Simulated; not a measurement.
C3H5ClO can be A, `C/C(O)=C/Cl`, or B, `CC1(Cl)CO1`.

Gas-phase electronic energies from the program, PBE0-D4/def2-TZVP geometries. CBS: MP2 limit from def2 TZ/QZ plus the TZ coupled-cluster correction, frozen cores. Functionals use def2-TZVPP. One conformer a species, not always the lowest.

Q: Which isomer does CCSD(T)/CBS put lower? Give the gap. (Estimate.)

A: the program gave: A, by 16.8 kcal/mol.

Q: Give E(B) − E(A) in kcal/mol with ωB97M-V, BLYP-D4, CCSD(T)/def2-TZVPP, B2PLYP, LDA (SPW92), CCSD/def2-TZVPP, HF/def2-TZVPP. (Estimate.)

A: the program gave: ωB97M-V 15.8, BLYP-D4 18.7, CCSD(T)/def2-TZVPP 16.1, B2PLYP 17.4, LDA (SPW92) 16.6, CCSD/def2-TZVPP 16.1, HF/def2-TZVPP 18.3. None reverses the order clearly.

Q: Does the order hold for the free energy at 298.15 K (harmonic terms from PBE0-D4)? (An estimate is asked.)

A: The calculation gave: Yes: G(B) − G(A) = +17.2 kcal/mol, for one conformer each.

Largest T1 diagnostic: 0.012.

In def2-TZVPP, CCSD(T) changes the Hartree–Fock value by −2.2 kcal/mol (the triples alone add +0.0 kcal/mol) and MP2 changes it by −3.3 kcal/mol. Leaving LDA and LC-ωPBE aside and taking each functional with its dispersion term where it has one, the values, not all of them listed here, spread over 5.2 kcal/mol, from ωB97X-V to BLYP-D4. LDA lies +0.8 kcal/mol from PBE without D4.

Wall-clock times of runs on species here (10 atoms): BLYP-D4/def2-TZVPP single point (2 runs), 1.1 to 1.9 s each; wB97X-V/def2-TZVPP single point (2 runs), 3.7 to 7 s each; wB97M-V/def2-TZVPP single point (2 runs), 6 to 10 s each; PBE0-D4/def2-TZVP vibrational analysis (2 runs), 89 s to 2.1 min each. They ran on 4 threads of Arm Neoverse V1 or Intel Xeon 6975P-C. The hosts were shared with other jobs. The program was a development build.
